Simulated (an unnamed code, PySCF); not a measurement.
Pulling on the C2–S3 bond in COS (SMILES O=C=S) (multiplicity 1 held, fragments rigid). Energies count from the point at 1.562 Å.
Geometry at that point (charge 0, multiplicity 1):
```xyz
3

O      0.00000     0.00000    -1.68049
C      0.00000     0.00000    -0.52503
S      0.00000     0.00000     1.03713
```

R- and RO- levels are restricted; in cc, def2 and unpolarised 6-31G sets they are followed outwards from rest. U- levels take the lowest unrestricted solution at each point, which mixes spins at long bonds. Active spaces are followed from a long bond inwards. Levels need not reach the same state.

Frozen-core correlation. Rows in 3-21G, 6-31G* carry no dispersion term and start afresh at each structure (6-31G* with six Cartesian d functions). MP2/6-31G* freezes PySCF's default core.

Programs: unnamed code; PySCF for 3-21G rows, 6-31G* rows. Values without a source in brackets are computed.

Energies in eV.

```json
[
 {"R (Å)": "1.250", "R-HF/3-21G": "5.47", "U-HF/cc-pV(T+d)Z": "4.33", "R-MP2/6-31G*": "4.84", "R-CCSD/cc-pV(T+d)Z": "4.50", "R-CCSD(T)/cc-pV(T+d)Z": "4.59", "FIC-MRCISD+Q on CASSCF(6,5)/cc-pV(T+d)Z": "4.53"},
 {"R (Å)": "1.406", "R-HF/3-21G": "1.24", "U-HF/cc-pV(T+d)Z": "0.75", "R-MP2/6-31G*": "0.92", "R-CCSD/cc-pV(T+d)Z": "0.83", "R-CCSD(T)/cc-pV(T+d)Z": "0.87", "FIC-MRCISD+Q on CASSCF(6,5)/cc-pV(T+d)Z": "0.84"},
 {"R (Å)": "1.562", "R-HF/3-21G": "0.00", "U-HF/cc-pV(T+d)Z": "0.00", "R-MP2/6-31G*": "0.00", "R-CCSD/cc-pV(T+d)Z": "0.00", "R-CCSD(T)/cc-pV(T+d)Z": "0.00", "FIC-MRCISD+Q on CASSCF(6,5)/cc-pV(T+d)Z": "0.00"},
 {"R (Å)": "1.718", "R-HF/3-21G": "0.05", "U-HF/cc-pV(T+d)Z": "0.45", "R-MP2/6-31G*": "0.43", "R-CCSD/cc-pV(T+d)Z": "0.40", "R-CCSD(T)/cc-pV(T+d)Z": "0.37", "FIC-MRCISD+Q on CASSCF(6,5)/cc-pV(T+d)Z": "0.40"},
 {"R (Å)": "1.875", "R-HF/3-21G": "0.54", "U-HF/cc-pV(T+d)Z": "1.25", "R-MP2/6-31G*": "1.35", "R-CCSD/cc-pV(T+d)Z": "1.21", "R-CCSD(T)/cc-pV(T+d)Z": "1.19", "FIC-MRCISD+Q on CASSCF(6,5)/cc-pV(T+d)Z": "1.22"},
 {"R (Å)": "2.109", "R-HF/3-21G": "1.27", "U-HF/cc-pV(T+d)Z": "2.28", "R-MP2/6-31G*": "2.74", "R-CCSD/cc-pV(T+d)Z": "2.41", "R-CCSD(T)/cc-pV(T+d)Z": "2.44", "FIC-MRCISD+Q on CASSCF(6,5)/cc-pV(T+d)Z": "2.45"},
 {"R (Å)": "2.343", "R-HF/3-21G": "1.76", "U-HF/cc-pV(T+d)Z": "2.49", "R-MP2/6-31G*": "3.64", "R-CCSD/cc-pV(T+d)Z": "3.24", "R-CCSD(T)/cc-pV(T+d)Z": "3.33", "FIC-MRCISD+Q on CASSCF(6,5)/cc-pV(T+d)Z": "3.30"},
 {"R (Å)": "2.734", "R-HF/3-21G": "2.23", "U-HF/cc-pV(T+d)Z": "2.25", "R-MP2/6-31G*": "4.36", "R-CCSD/cc-pV(T+d)Z": "3.90", "R-CCSD(T)/cc-pV(T+d)Z": "4.03", "FIC-MRCISD+Q on CASSCF(6,5)/cc-pV(T+d)Z": "4.01"},
 {"R (Å)": "3.124", "R-HF/3-21G": "2.47", "U-HF/cc-pV(T+d)Z": "2.09", "R-MP2/6-31G*": "4.66", "R-CCSD/cc-pV(T+d)Z": "4.11", "R-CCSD(T)/cc-pV(T+d)Z": "4.25", "FIC-MRCISD+Q on CASSCF(6,5)/cc-pV(T+d)Z": "4.28"},
 {"R (Å)": "3.593", "R-HF/3-21G": "2.62", "U-HF/cc-pV(T+d)Z": "2.02", "R-MP2/6-31G*": "4.81", "R-CCSD/cc-pV(T+d)Z": "4.21", "R-CCSD(T)/cc-pV(T+d)Z": "4.34", "FIC-MRCISD+Q on CASSCF(6,5)/cc-pV(T+d)Z": "4.40"},
 {"R (Å)": "4.218", "R-HF/3-21G": "2.70", "U-HF/cc-pV(T+d)Z": "2.01", "R-MP2/6-31G*": "4.89", "R-CCSD/cc-pV(T+d)Z": "4.25", "R-CCSD(T)/cc-pV(T+d)Z": "4.38", "FIC-MRCISD+Q on CASSCF(6,5)/cc-pV(T+d)Z": "4.46"},
 {"R (Å)": "4.999", "R-HF/3-21G": "2.72", "U-HF/cc-pV(T+d)Z": "2.01", "R-MP2/6-31G*": "4.92", "R-CCSD/cc-pV(T+d)Z": "4.27", "R-CCSD(T)/cc-pV(T+d)Z": "4.39", "FIC-MRCISD+Q on CASSCF(6,5)/cc-pV(T+d)Z": "4.48"}
]
```

Doubts at one or more of the structures used: a restricted determinant that unrestricted orbitals would lower (R-HF/3-21G, R-MP2/6-31G*, R-CCSD/cc-pV(T+d)Z, R-CCSD(T)/cc-pV(T+d)Z); a spin-contaminated determinant (U-HF/cc-pV(T+d)Z).
